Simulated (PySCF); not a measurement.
Checking a proposed structure

A compound C5H8 gives the data below (simulated from a calculation) and was assigned the structure `C=C/C=C\C`.

¹³C{¹H} NMR (computed): δ 156.7 (C), 153.1 (CH), 128.4 (CH2), 123.2 (CH2), 20.6 (CH3).

¹H NMR (300 MHz, computed): δ 6.98 (m, 1H), 5.48 (m, 1H), 5.39 (m, 1H), 5.38 (m, 1H), 5.30 (m, 1H), 1.94 (s, 3H).

How the numbers were obtained: shielding tensors at PBE0/pcSseg-2 (GIAO), structure optimised with PBE0-D3(BJ)/def2-TZVP, in PySCF 2.14.0 with density-fitted response routines (in vacuum, no relativistic terms, single conformer, one averaged value for each set of equivalent atoms).

References, each an isolated molecule treated in the same way: ¹H (σ = 31.52 ppm) and ¹³C (σ = 186.03 ppm) against TMS.

(1) Compare with the shifts computed for the proposed structure, pairing carbons in order of shift.

(2) Which isomer fits?

Answers

(1) Numbering as in the mapped SMILES `[CH2:1]=[CH:2]/[CH:3]=[CH:4]\[CH3:5]`; H(Xn) means a hydrogen on atom n.

```
atom  computed for proposal  given list  difference
  C2                  144.0       156.7       -12.7
  C3                  141.8       153.1       -11.3
  C4                  140.0       128.4       +11.6
  C1                  126.6       123.2        +3.4
  C5                   16.3        20.6        -4.3
```

The rms difference is 9.5 ppm and the largest -12.7 ppm at C2 (alkene CH). The carbon types in order of shift don't match either: CH, CH, CH, CH2, CH3 for the proposal against C, CH, CH2, CH2, CH3 in the data. The proposal doesn't fit.

(2) `C=CC(=C)C`.

- Carbon types of the structure: 1 × C, 1 × CH, 2 × CH2, 1 × CH3, which accounts for all hydrogens.
- δC 156.7: fully substituted alkene carbon; an sp2 carbon of a C=C bond.
- δC 153.1: alkene CH; an sp2 carbon of a C=C bond.
- δC 128.4, 123.2: terminal =CH2 carbon; the olefinic region.
- δH 6.98: hydrogen on an alkene CH; attached to an sp2 carbon and in the plane of the double bond.

The shifts were computed for this structure.

Shifts are as computed. Against solution values, carbons near 30 ppm lie about +3 ppm off and those near 130 ppm about +9 ppm. Of 1211 compounds with measured shifts, 218 miss one by over three times the rms of a fit or turn the order of signals round; such compounds aren't used in these exercises. No couplings were computed; multiplicities are counted from neighbouring protons, with m where these are inequivalent, close in shift, in a saturated or five-membered ring or joined by F or P, and br s for small geminal =CH2 splittings.

Timing: of two timed runs behind this (PBE0/pcSseg-2 NMR shielding; inputs of 13 atoms), the shorter needed 24 s of wall time and the longer 31 s, on 2 threads of AMD EPYC 7R43 or Intel Xeon Platinum 8375C. The hosts were shared with other jobs.
